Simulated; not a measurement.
Solid ammonia, treated with PBE-D3(BJ) (PAW).

Numerical settings: plane-wave cutoff 520 eV, 8×8×8 k mesh, Fermi–Dirac smearing 0.01 eV, scalar-relativistic PAW data made under PBE.

Computed at the level's own relaxed cell.

```xyz
16
Lattice="4.9983 0.0000 0.0000 0.0000 4.9983 0.0000 0.0000 0.0000 4.9983" Properties=species:S:1:pos:R:3 pbc="T T T"
H      3.6296     3.0028     0.6668
H      1.1304     4.4947     4.3316
H      3.1659     3.8679     1.9955
H      0.5036     1.8324     1.3687
H      0.6668     3.6296     3.0028
H      4.3316     1.1304     4.4947
H      1.8324     1.3687     0.5036
H      1.9955     3.1659     3.8679
H      3.0028     0.6668     3.6296
H      4.4947     4.3316     1.1304
H      1.3687     0.5036     1.8324
H      3.8679     1.9955     3.1659
N      3.9826     3.5150     1.4834
N      1.4834     3.9826     3.5150
N      1.0158     1.0158     1.0158
N      3.5150     1.4834     3.9826
```

Question: List the 29 lowest band energies at Γ above −25 eV (eV, relative to the valence band maximum), grouping those that round alike.

Answer: At Γ: -15.64, -14.83 (×3), -5.92 (×3), -4.96 (×2), -4.69 (×3), -0.52 (×3), 0.00, 4.48, 7.57 (×3), 9.09 (×3), 11.43 (×3), 12.09 (×3).

The program is a code for electronic structure.
